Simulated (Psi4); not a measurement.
# PBE0/aug-cc-pVDZ run of CH3NS (thioformamide)

Aim: the vertical ionisation energy of CH3NS (thioformamide) at PBE0/aug-cc-pVDZ, from 2 runs. 

The results are computed with Psi4 1.11.

## (1) The system as given

CH3NS: 6 atoms, total charge 0, spin state singlet. SMILES: `NC=S`. The coordinates come from a PBE0-D4/def2-TZVP relaxation. This is one conformer, not always the lowest.

Bond lengths: N1–C2 1.334 Å, C2–S3 1.630 Å, N1–H4 1.007 Å, N1–H5 1.005 Å, C2–H6 1.092 Å. Angles: N1–C2–S3 126.0°, N1–C2–H6 112.7°, S3–C2–H6 121.3°, C2–N1–H4 119.2°, C2–N1–H5 121.6°, H4–N1–H5 119.2°.

## (2) A single-point energy at PBE0/aug-cc-pVDZ

The input, ch3ns.xyz:

```xyz
6
CH3NS
N     -0.636300    -0.048520    -0.353380
C      0.513110     0.141070     0.297200
S      1.569440    -1.020450     0.735440
H     -0.905950    -0.983900    -0.612500
H     -1.239950     0.718840    -0.591650
H      0.699650     1.192950     0.524900
```

The input, job.py:

```python
import psi4

psi4.set_memory(2200000000)
psi4.set_num_threads(1)
psi4.set_output_file('run.log', False)

with open('ch3ns.xyz') as f:
    atoms = ''.join(f.readlines()[2:])
mol = psi4.geometry('0 1\n' + atoms + 'symmetry c1\nno_reorient\nno_com')

options = {'basis': 'aug-cc-pVDZ', 'puream': True, 'e_convergence': 1e-09, 'd_convergence': 1e-08, 'scf_type': 'pk', 'dft_radial_points': 99, 'dft_spherical_points': 590}
psi4.set_options(options)

energy_value, wavefunction = psi4.energy("PBE0", return_wfn=True)
psi4.oeprop(wavefunction, "WIBERG_LOWDIN_INDICES", "MAYER_INDICES", "MULLIKEN_CHARGES")
print('E =', round(energy_value, 9))
```

Started as:

```sh
$ python job.py
```

run.log:

```text
[...]
  Running in c1 symmetry.
[...]
  Nuclear repulsion =   95.091829902267335
[...]
  Multiplicity = 1
[...]
  Nalpha       = 16
  Nbeta        = 16
[...]
    Number of basis functions: 100
[...]
   @RKS iter   1:  -492.35064294556696   -8.74897e-02   7.45510e-03 ADIIS/DIIS
[...]
   @RKS iter  12:  -492.62092567096028   -2.04636e-12   1.40721e-09 DIIS
[...]
    Orbital Energies [Eh]
    ---------------------
    Doubly Occupied:
       1A    -89.001579     2A    -14.453486     3A    -10.331991
       4A     -7.970776     5A     -5.907396     6A     -5.904064
       7A     -5.898784     8A     -0.994507     9A     -0.781946
      10A     -0.643680    11A     -0.589133    12A     -0.495760
      13A     -0.408125    14A     -0.388235    15A     -0.258741
      16A     -0.231731
[...]
  @RKS Final Energy:  -492.62092567096028
   => Energetics <=
    Nuclear Repulsion Energy =             95.0918299022673352
    One-Electron Energy =                -866.0313360454916847
    Two-Electron Energy =                 307.7355501742293313
    DFT Exchange-Correlation Energy =     -29.4169697019652858
    Empirical Dispersion Energy =           0.0000000000000000
    VV10 Nonlocal Energy =                  0.0000000000000000
    Total Energy =                       -492.6209256709602755
[...]
 Multipole Moments:
 ------------------------------------------------------------------------------------
     Multipole            Electronic (a.u.)      Nuclear  (a.u.)        Total (a.u.)
 ------------------------------------------------------------------------------------
 L = 1.  Multiply by 2.5417464519 to convert [e a0] to [Debye]
 Dipole X            :        -43.5182363           42.1207670           -1.3974693
 Dipole Y            :         28.9646202          -28.1428030            0.8218172
 Dipole Z            :        -20.3134328           19.6481061           -0.6653266
 Magnitude           :                                                    1.7524164
[...]
  Mulliken Charges: (a.u.)
   Center  Symbol    Alpha    Beta     Spin     Total
       1     N     3.46841  3.46841  0.00000  0.06317
       2     C     2.77890  2.77890  0.00000  0.44219
       3     S     8.05445  8.05445  0.00000 -0.10890
       4     H     0.51889  0.51889  0.00000 -0.03778
       5     H     0.51444  0.51444  0.00000 -0.02888
       6     H     0.66490  0.66490  0.00000 -0.32980
   Total alpha = 16.00000, Total beta = 16.00000, Total charge = -0.00000
  Mayer Bond Indices:
[...]
```

Standard output:

```text
E = -492.620925671
```

It took 25 s on 1 thread of AMD EPYC 7R43 (Zen 3), shared host; peak memory 0.99 GiB.

## (3) The doublet cation, same level

The input, run.py:

```python
import psi4

psi4.set_memory('2200 MB')
psi4.set_num_threads(1)
psi4.core.set_output_file('psi4.out', False)

geom = psi4.geometry("""
1 2
N
C 1 1.334295
S 2 1.630036 1 126.02122
H 1 1.007368 2 119.20541 3 -0.00058
H 1 1.004991 4 119.15796 2 179.98712
H 2 1.092289 1 112.68043 5 0.01602
symmetry c1
""")

options = {'basis': 'aug-cc-pVDZ', 'reference': 'uks', 'puream': True, 'e_convergence': 1e-09, 'd_convergence': 1e-08, 'scf_type': 'pk', 'dft_radial_points': 99, 'dft_spherical_points': 590, 'maxiter': 100}
psi4.set_options(options)

e_tot = psi4.energy('pbe0')
print(f'total energy {e_tot:.8f} hartree = {e_tot * 27.211386:.5f} eV')
```

Started as:

```sh
$ python run.py
```

psi4.out:

```text
[...]
  Running in c1 symmetry.
[...]
  Nuclear repulsion =   95.091810876653966
[...]
  Multiplicity = 2
[...]
  Nalpha       = 16
  Nbeta        = 15
[...]
    Number of basis functions: 100
[...]
   @UKS iter   1:  -492.03535825792017    2.27794e-01   7.38187e-03 DIIS/ADIIS
[...]
   @UKS iter  15:  -492.30369337520074   -7.73070e-12   3.79133e-09 DIIS
[...]
   @S^2 Observed:                7.565517153E-01
[...]
    Orbital Energies [Eh]
    ---------------------
    Alpha Occupied:
       1A    -89.338463     2A    -14.693924     3A    -10.586651
       4A     -8.304928     5A     -6.247907     6A     -6.237504
       7A     -6.231661     8A     -1.234840     9A     -1.076160
      10A     -0.896437    11A     -0.825414    12A     -0.751722
      13A     -0.668424    14A     -0.650821    15A     -0.568180
      16A     -0.530150
    Alpha Virtual:
      17A     -0.284828    18A     -0.174864    19A     -0.151143
      20A     -0.141572    21A     -0.122077    22A     -0.092389
      23A     -0.078754    24A     -0.067089    25A     -0.061507
[...]
  @UKS Final Energy:  -492.30369337520074
   => Energetics <=
    Nuclear Repulsion Energy =             95.0918108766539660
    One-Electron Energy =                -857.0847044705101325
    Two-Electron Energy =                 298.8805504976874090
    DFT Exchange-Correlation Energy =     -29.1913502790320045
    Empirical Dispersion Energy =           0.0000000000000000
    VV10 Nonlocal Energy =                  0.0000000000000000
    Total Energy =                       -492.3036933752007371
[...]
 Multipole Moments:
 ------------------------------------------------------------------------------------
     Multipole            Electronic (a.u.)      Nuclear  (a.u.)        Total (a.u.)
 ------------------------------------------------------------------------------------
 L = 1.  Multiply by 2.5417464519 to convert [e a0] to [Debye]
 Dipole X            :         -0.0000227            0.0001228            0.0001001
 Dipole Y            :         -2.0419476            2.8013631            0.7594155
 Dipole Z            :          2.4594582           -3.4358911           -0.9764329
 Magnitude           :                                                    1.2369855
[...]
```

The script printed:

```text
total energy -492.30369338 hartree = -13396.26583 eV
```

Wall time 47 s (1 thread of AMD EPYC 7R43 (Zen 3), shared host); peak memory 0.99 GiB.

## (4) Outcome

Level: PBE0/aug-cc-pVDZ.

```
                                          quantity          value
                       singlet CH3NS: total energy  -492.62093 Eh
                      singlet CH3NS: dipole moment         4.45 D
                        singlet CH3NS: HOMO energy       -6.31 eV
                        singlet CH3NS: LUMO energy       -1.10 eV
                      singlet CH3NS: HOMO–LUMO gap        5.21 eV
                      doublet cation: total energy  -492.30369 Eh
doublet cation: HOMO energy (highest over α and β)      -14.09 eV
 doublet cation: LUMO energy (lowest over α and β)      -10.92 eV
                              doublet cation: ⟨S²⟩          0.757
vertical ionisation energy (to the doublet cation)       8.632 eV
```

**Reading.** The vertical ionisation energy comes to 8.63 eV (833 kJ/mol). −ε(HOMO) before ionisation, 6.31 eV, is 2.33 eV below this ionisation energy.
